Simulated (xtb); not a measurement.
xtb input:

```bash
xtb mol.xyz --gfn 1 --sp --chrg 0 --uhf 0
```
mol.xyz:
```
9

O      0.00698159    -0.00938093     1.15639185
C      0.01002135     1.09121187     0.35485194
C     -0.00584318    -1.09682594     0.33719784
C     -0.00057460     0.72400222    -0.94957313
C     -0.01096108    -0.70850213    -0.96113124
H      0.01993172     2.04136423     0.85814072
H     -0.00976940    -2.05501900     0.82508919
H     -0.00100663     1.38402074    -1.80017025
H     -0.02086345    -1.35463467    -1.82226699
```

What final total energy does it print?

-15.28587 Eh (GFN1-xTB).
